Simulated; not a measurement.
# Lattice constants (Å) in related cells

A. Zr (hcp, P6₃/mmc)
B. Ti (hcp, P6₃/mmc)

Computed with an electronic-structure code (plane waves, PAW), its PAW set soft_1. Each column's cells are at rest at that level; cells on a host keep its relaxed lattice. No structure search was made; lower ones may exist. Distinct lengths of the conventional cell; for sheets those of the run's cell.

```json
[
 {"system": "A", "PBE": "3.231, 5.178"},
 {"system": "B", "PBE": "2.940, 4.654"}
]
```

With PBE the first length of A exceeds that of B by 0.291 Å.

The program is a code for electronic structure.
